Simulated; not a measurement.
Cartesian coordinates in Å:
```
C -1.358 -0.393 1.310
C -0.342 -0.289 0.464
S -0.144 1.056 -0.629
C 1.349 0.593 -1.443
O 1.992 -0.396 -1.242
H -1.430 -1.252 1.966
H -2.139 0.355 1.381
H 0.445 -1.032 0.383
H 1.626 1.359 -2.189
```

The species carries charge 0 and has multiplicity 1.

Q: List the PBE0/def2-TZVPP orbital energies in eV. (Best estimate.)

A: The calculation gave: Occupied: -2423.34, -523.06, -281.49, -279.43, -278.60, -218.67, -162.50, -162.41, -162.33, -30.02, -23.41, -21.01, -17.59, -15.64, -14.28, -13.39, -12.25, -12.02, -11.98, -9.87, -9.67, -7.99, -7.12. Lowest empty: -1.24, 0.00, 0.28, 1.83, 2.30, 2.61, 3.09, 3.45.
